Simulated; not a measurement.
Reactions of `C=NC(N)(O)F`.

Computed with an electronic-structure code on PBE0-D4/def2-TZVP structures; ΔE is electronic, products minus reactants. CBS: MP2 limit from def2 TZ/QZ plus the TZ coupled-cluster correction, frozen cores. This one scheme is used for every species, atoms too. DFT in def2-TZVPP. No spin–orbit coupling; open shells (•) take unrestricted orbitals. Spin–orbit coupling would lower the free atoms: a little for C, F, O. Each species was taken in one conformer, which may not be the lowest.

```csv
reaction,CCSD(T)/CBS(def2) (eV)
`C=NC(N)(O)F` + CH₄ → `C=NC(C)(O)F` + NH₃,?
`C=NC(N)(O)F` + H–F → `C=NC(N)(F)F` + H₂O,0.00
`C=NC(N)(O)F` + CH₄ → `C=NC(C)(N)F` + H₂O,-0.03
`C=NC(N)(O)F` + H₂O → `NC(O)(O)F` + `C=N`,?
`C=NC(N)(O)F` + CH₃OH → `COC(N)(O)F` + `C=N`,-0.11
`C=NC(N)(O)F` → 2 C• + F• + 5 H• + 2 N• + O•,44.59
```

(1) Fill in the missing values. (An estimate is asked.)

Largest T1 diagnostic: 0.012, for `C=NC(N)(F)F`.

Results:

(1) The program gave: `C=NC(N)(O)F` + CH₄ → `C=NC(C)(O)F` + NH₃: +0.02 eV; `C=NC(N)(O)F` + H₂O → `NC(O)(O)F` + `C=N`: +0.03 eV.

Wall times of runs on species here (2 to 13 atoms): PBE0-D4/def2-TZVPP single point (12 runs), 0.15 to 3.8 s each; CCSD(T)/def2-TZVPP single point (12 runs), 0.25 s to 7.3 min each. They ran on 2 to 4 threads of various AMD EPYC and Arm Neoverse processors (where recorded). Some hosts were shared with other jobs. The program was a development build.
